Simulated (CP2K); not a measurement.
**C4H7O (SMILES [CH2]C(=C)OC) at DFTB2**

What is the energy change on altering one bond length of C4H7O at DFTB2? 

The calculation is run with CP2K 2026.2.

2 further runs of the same task are left out: 2 set aside as unsound or not needed.

## Step 1: The molecule

The species is C4H7O (12 atoms), meant as a doublet with charge 0. As SMILES, `[CH2]C(=C)OC`. Geometry: relaxed at GFN2-xTB. This is one conformer, not always the lowest.

Bond lengths: C1–C2 1.377 Å, C2–C3 1.384 Å, C2–O4 1.369 Å, O4–C5 1.405 Å, C1–H6 1.073 Å, C1–H7 1.073 Å, C3–H8 1.073 Å, C3–H9 1.072 Å, C5–H10 1.089 Å, C5–H11 1.095 Å, C5–H12 1.095 Å. Some angles: C1–C2–C3 122.1°, C1–C2–O4 123.7°, C3–C2–O4 114.2°, C2–O4–C5 118.5°, C2–C1–H6 119.1°, C2–C1–H7 123.6°, C2–C3–H8 120.2°, C2–C3–H9 120.7°, O4–C5–H10 105.7°, O4–C5–H11 111.7°.

## Step 2: The energy at DFTB2

mol.inp reads:

```
&FORCE_EVAL
    METHOD Quickstep
    &DFT
        MULTIPLICITY 2
        UNRESTRICTED_KOHN_SHAM T
        &QS
            METHOD DFTB
            EPS_DEFAULT 1.0E-10
            &DFTB
                SELF_CONSISTENT T
                &PARAMETER
                    PARAM_FILE_PATH DFTB/scc
                    PARAM_FILE_NAME scc_parameter
                    UFF_FORCE_FIELD uff_table
                &END
            &END
        &END
        &POISSON
            PERIODIC NONE
            POISSON_SOLVER ANALYTIC
        &END
        &SCF
            SCF_GUESS ATOMIC
            EPS_SCF 1.0E-06
            MAX_SCF 50
            &OT
                MINIMIZER DIIS
                PRECONDITIONER FULL_SINGLE_INVERSE
            &END
            &OUTER_SCF
                EPS_SCF 1.0E-06
                MAX_SCF 5
            &END
        &END
        &PRINT
            &MOMENTS
                PERIODIC F
                REFERENCE COM
                MAX_MOMENT 1
            &END
            &MO_CUBES
                NLUMO 3
                NHOMO -1
                WRITE_CUBE F
            &END
            &HIRSHFELD OFF
            &END
        &END
    &END
    &SUBSYS
        &CELL
            ABC 11.6 11.4 12.5
            PERIODIC NONE
        &END
        &COORD
            C      5.812020     6.774915     7.515270
            C      5.315970     5.656205     6.885050
            C      4.363200     4.841455     7.472320
            O      5.710620     5.249115     5.639030
            C      6.671410     6.014275     4.956650
            H      5.450770     7.025615     8.493720
            H      6.549290     7.422485     7.082190
            H      3.998050     3.977515     6.951990
            H      3.981460     5.062945     8.448900
            H      6.830290     5.507275     4.006280
            H      7.618540     6.057335     5.504940
            H      6.316780     7.032725     4.767170
        &END
    &END
&END
&GLOBAL
    PROJECT mol
    RUN_TYPE ENERGY
    PRINT_LEVEL MEDIUM
&END
```

Started as:

```console
$ OMP_NUM_THREADS=1 cp2k.psmp -i mol.inp -o mol.out
```

Standard output:

```text
CP2K| version string:                                       CP2K version 2026.2
[...]
 GLOBAL| Method name                                                        CP2K
[...]
 GLOBAL| Run type                                                         ENERGY
[...]
                             - Atoms:                                         12
[...]
                             - Spherical basis functions:                     27
[...]
 Number of electrons:                                                         15
[...]
     1 OT DIIS     0.80E-01    0.0     0.10592363        -9.9666075564 -9.97E+00
[...]
    15 OT DIIS     0.80E-01    0.0     0.00000085       -12.7259689087 -3.74E-10
  *** SCF run converged in    15 steps ***
[...]
 TB_DIPOLE| Moment [Debye]          0.71178241       0.63044440      -0.42285506
 TB_DIPOLE| Derivative [a.u.]       0.00000000       0.00000000       0.00000000
 *** WARNING in qs_scf_post_tb.F:608 :: Printing of MO cube files not ***
 *** implemented for TB methods.                                      ***
 ENERGY| Total FORCE_EVAL ( QS ) energy [hartree]            -12.725968908682146
[...]
```

Run time: 0.97 s. Hardware: 1 thread of Arm Neoverse V2, shared host.

## Step 3: The distorted shape, same level

mol.inp reads:

```
&GLOBAL
  PROJECT_NAME mol
  RUN_TYPE ENERGY
  PRINT_LEVEL MEDIUM
&END GLOBAL

&FORCE_EVAL
  METHOD QS
  &DFT
    CHARGE 0
    MULTIPLICITY 2
    LSD T
    # Quickstep
    &QS
      METHOD DFTB
      EPS_DEFAULT 1.0E-10
      &DFTB
        SELF_CONSISTENT T
        &PARAMETER
          PARAM_FILE_PATH DFTB/scc
          PARAM_FILE_NAME scc_parameter
          UFF_FORCE_FIELD uff_table
        &END PARAMETER
      &END DFTB
    &END QS
    # cluster boundary conditions
    &POISSON
      PERIODIC NONE
      POISSON_SOLVER ANALYTIC
    &END POISSON
    # self-consistent field
    &SCF
      SCF_GUESS ATOMIC
      EPS_SCF 1.0E-06
      MAX_SCF 50
      &OT ON
        MINIMIZER DIIS
        PRECONDITIONER FULL_SINGLE_INVERSE
      &END OT
      &OUTER_SCF
        EPS_SCF 1.0E-06
        MAX_SCF 5
      &END OUTER_SCF
    &END SCF
    # extra output
    &PRINT
      &MOMENTS
        PERIODIC F
        REFERENCE COM
        MAX_MOMENT 1
      &END MOMENTS
      &MO_CUBES
        NLUMO 3
        NHOMO -1
        WRITE_CUBE F
      &END MO_CUBES
      &HIRSHFELD OFF
      &END HIRSHFELD
    &END PRINT
  &END DFT
  # atoms, cell and kinds
  &SUBSYS
    &CELL
      ABC [angstrom] 11.6 11.4 12.5
      PERIODIC NONE
    &END CELL
    &COORD
      C      5.812020     6.774915     7.515270
      C      5.315970     5.656205     6.885050
      C      4.363200     4.841455     7.472320
      O      5.710620     5.249115     5.639030
      C      6.671410     6.014275     4.956650
      H      5.450770     7.025615     8.493720
      H      6.549290     7.422485     7.082190
      H      3.998050     3.977515     6.951990
      H      3.981460     5.062945     8.448900
      H      6.830290     5.507275     4.006280
      H      7.618540     6.057335     5.504940
      H      6.192652     7.389205     4.700848
    &END COORD
  &END SUBSYS
&END FORCE_EVAL
```

Started as:

```console
$ OMP_NUM_THREADS=1 cp2k.psmp mol.inp > mol.out
```

Standard output:

```text
CP2K| version string:                                       CP2K version 2026.2
[...]
 GLOBAL| Method name                                                        CP2K
[...]
 GLOBAL| Run type                                                         ENERGY
[...]
                             - Atoms:                                         12
[...]
                             - Spherical basis functions:                     27
[...]
 Number of electrons:                                                         15
[...]
     1 OT DIIS     0.80E-01    0.0     0.10254784        -9.9456304115 -9.95E+00
[...]
     8 OT DIIS     0.80E-01    0.0     0.00000064       -12.6866870681 -3.92E-10
  *** SCF run converged in     8 steps ***
[...]
 TB_DIPOLE| Moment [Debye]          0.73774373       0.04601763      -0.00857073
 TB_DIPOLE| Derivative [a.u.]       0.00000000       0.00000000       0.00000000
 *** WARNING in qs_scf_post_tb.F:608 :: Printing of MO cube files not ***
 *** implemented for TB methods.                                      ***
 ENERGY| Total FORCE_EVAL ( QS ) energy [hartree]            -12.686687068050459
[...]
```

Wall time 0.88 s (1 thread of Arm Neoverse V2, shared host).

## Step 4: Outcome

Level: DFTB2.

```
                                                          quantity         value
                                         first shape: total energy  -12.72597 Eh
            first shape: dipole moment (from atomic charges alone)        1.04 D
                                     distorted shape: total energy  -12.68669 Eh
        distorted shape: dipole moment (from atomic charges alone)        0.74 D
energy change with the C5–H12 bond stretched from 1.095 to 1.478 Å      1.069 eV
```

**Reading.** With the C5–H12 bond stretched from 1.095 to 1.478 Å the energy rises by 1.07 eV (25 kcal/mol). The first shape isn't relaxed at this level, so the change isn't measured from a minimum. The dipole (first shape) comes from point charges on the atoms alone, without atomic dipoles, so it is partial. The dipole (distorted shape) comes from point charges on the atoms alone, without atomic dipoles, so it is partial.
